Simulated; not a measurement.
## 1,2-elimination from carbon

Start structure (C$_{2}$H$_{4}$Cl$_{2}$, singlet), relaxed at PBE0-D4/def2-TZVP:

```
8
angstrom
Cl -1.8462 -0.1625 0.9692
C -0.6047 0.2015 -0.2494
Cl -0.9134 -0.7162 -1.7398
H -0.7372 1.2488 -0.5091
C 0.7704 -0.0909 0.2839
H 0.9489 0.5022 1.1825
H 1.5177 0.1653 -0.4692
H 0.8645 -1.1482 0.5319
```

The step: C₂H₄Cl₂ (CC(Cl)Cl) → C₂H₃Cl (C=CCl) + HCl; bonds formed: Cl1–H8; bonds broken: Cl1–C2, C5–H8. Program: an electronic-structure code. Basis: def2-TZVPP and def2-QZVPP. Cores are frozen in the correlated methods. Extrapolation: Hartree–Fock as exp(−7.88 √X), correlation as X^−2.97. Energies below are by CCSD(T) at an estimated basis limit (MP2 extrapolated from triple and quadruple zeta, plus CCSD(T) − MP2 in triple zeta).

What are the electronic barrier and the energy of the step, from the start structure to the end structure? (An estimate is asked for; the value comes from the calculation.)

The calculation gives: Barrier 253.7 kJ/mol; step energy 72.1 kJ/mol (uphill); reverse barrier, their difference, 181.6 kJ/mol. Barrier and step energy count from the start structure, the reverse barrier from the end structure.

The saddle point: One imaginary mode of 1319i cm⁻¹.
| pair | start (Å) | saddle (Å) | end (Å) |
| --- | --- | --- | --- |
| Cl1–H8 | 2.92 | 1.83 | 1.29 |
| Cl1–C2 | 1.78 | 2.66 | 3.72 |
| C5–H8 | 1.09 | 1.23 | 2.34 |

Zero-point energy (harmonic, PBE0-D4): ZPE is 151.1 kJ/mol at the start and 132.5 kJ/mol at the saddle, so the barrier goes from 253.7 to 235.2 kJ/mol.

First-order rate constant out of the start structure at 298 K by transition-state theory, with harmonic vibrational free energies alone and no tunnelling: ΔA‡ = 233.9 kJ/mol, so k = (kB T/h) exp(−ΔA‡/kB T) ≈ 10^-28 s⁻¹ (an order of magnitude at best: rotation, the number of equivalent paths and anharmonicity are left out).

T1 diagnostic: at most 0.028. The T1 diagnostic is large here, which may signal multireference character or strong orbital relaxation, so CCSD(T) is less sure.

For scale, one of the runs: CCSD(T)/def2-TZVPP, 202 basis functions, launched by `dft run in.yaml --threads 4 --pin off --events-out ev --progress --plain --max-ram 9574MiB`. Time: 48 s of wall clock on 4 CPU threads of an Arm Neoverse V1; the host was shared. Peak host memory: 2.5 GiB.
